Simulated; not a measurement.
# Counterpoise correction, worked out

The pair of CO (SMILES [C-]#[O+], atoms 1–2) and CH$_{3}$Cl (SMILES CCl, atoms 3–7), both closed shells, in one local arrangement (a lower one may exist), relaxed at PBE0-D4/def2-TZVP:

```
atom    x (Å)    y (Å)    z (Å)
  C1   0.0166   0.2920  -2.9204
  O2   0.8739  -0.1651  -2.3544
  C3  -0.0624  -0.0868   1.1211
 Cl4  -1.4603   0.6558   0.3214
  H5  -0.3961  -0.9808   1.6424
  H6   0.3538   0.6287   1.8262
  H7   0.6746  -0.3437   0.3637
```

Basis: def2-TZVPPD; cores frozen in the correlated methods.

MP2 total energies in eV:

| system | geometry | basis functions | energy |
| --- | --- | --- | --- |
| pair | pair | all | -16671.29038 |
| CO | as in the pair | all (partner as ghosts) | -3078.70011 |
| CH$_{3}$Cl | as in the pair | all (partner as ghosts) | -13592.55839 |
| CO | as in the pair | its own | -3078.69395 |
| CH$_{3}$Cl | as in the pair | its own | -13592.55180 |
| CO | free (PBE0-D4 minimum) | its own | -3078.69227 |
| CH$_{3}$Cl | free (PBE0-D4 minimum) | its own | -13592.55177 |

Question: Work out the interaction energy with and without the counterpoise correction, the superposition error, and the binding energy from the relaxed fragments.

Answer: Without correction: -16671.29038 − (-3078.69395) − (-13592.55180) = -0.04463 eV.
With correction (each fragment in the whole basis): -16671.29038 − (-3078.70011) − (-13592.55839) = -0.03188 eV = -0.74 kcal/mol.
The superposition error is the difference, 0.01275 eV, 29 % of the uncorrected value: each fragment borrows its partner's functions.
Deformation from the free shapes: -0.00168 eV for CO and -0.00003 eV for CH$_{3}$Cl (a small negative value is possible, since the free shapes are minima of another method).
Binding energy from relaxed fragments: -0.03188 + (-0.00168) + (-0.00003) = -0.03359 eV = -0.77 kcal/mol (electronic, without zero-point energy; negative means bound). For comparison, the corrected interaction energy by CCSD(T) at an estimated basis limit (MP2 extrapolated from triple and quadruple zeta, plus CCSD(T) − MP2 in triple zeta) is -0.043 eV.

No T1 diagnostic of these runs exceeds 0.020.

For scale, one of the runs: CCSD(T)/def2-TZVPPD, 216 basis functions, launched by `dft run in.yaml --threads 4 --pin off --events-out ev --progress --plain --max-ram 9574MiB`. The run took 53 s on 4 CPU threads of an Arm Neoverse V1 (shared host), with 3.2 GiB of host memory at its peak.
